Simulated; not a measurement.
Ideal-gas functions of H₆NPSi (`N[SiH2]P`) at 400 K and 1 bar, from a frequency run at PBE0-D4/def2-TZVP.

Molar mass 79.11 g/mol, point group C1 (symmetry number 1), electronic degeneracy 1, moments of inertia 32.75, 142.684, 164.435 u Å². Harmonic wavenumbers (cm⁻¹, unscaled): 103, 120, 219, 329, 448, 467, 619, 681, 752, 829, 868, 914, 962, 1086, 1581, 2169, 2222, 2391, 2402, 3610, 3705.

Use S(trans) = R[1.5 ln M + 2.5 ln T − 1.1517]; rotational temperatures θ = 24.2544 K / I; S(rot) = R[ln(√π/σ · √(T³/θAθBθC)) + 1.5]; for each mode x = 1.438777 ν̃/T, S = R[x/(eˣ − 1) − ln(1 − e⁻ˣ)] and H = RT x/(eˣ − 1); 1 cm⁻¹ = 0.0119627 kJ/mol; R = 8.31446 J/(mol·K).

Problem. By hand: the entropy, in J/(mol·K).

Solution. Translation 169.5. Rotation: θ = 0.7406, 0.17, 0.1475 K, giving 108.5. Vibration, mode by mode: 16.62, 15.36, 10.51, 7.38, 5.19, 4.92, 3.19, 2.68, 2.19, 1.76, 1.57, 1.38, 1.20, 0.84, 0.19, 0.03, 0.03, 0.01, 0.01, 0.00, 0.00, in all 75.0. Electronic 0.0. Sum 353.0 J/(mol·K).

Problem. By hand: H − E and G − E in kJ/mol, counted from the electronic energy.

Solution. Zero-point energy ½ × 26477 × 0.0119627 = 158.4; thermal vibration 16.4; translation, rotation and pV give 4 RT = 13.3. H − E = 188.1 kJ/mol, and G − E = 188.1 − 400 × 353.0/1000 = 46.9 kJ/mol.

Vibration gives 21 % of the entropy, 32.0 J/(mol·K) of it from the modes under 150 cm⁻¹: soft modes count most, and the harmonic formula is weakest for them. The sum counts one conformer and one mirror image; others add a mixing term.

Wall-clock times of runs on this molecule (9 atoms): PBE0-D4/def2-TZVP relaxation, 28 s; PBE0-D4/def2-TZVP vibrational analysis, 77 s. They ran on 2 threads of Arm Neoverse V2. The hosts were shared, and the program was a development build.
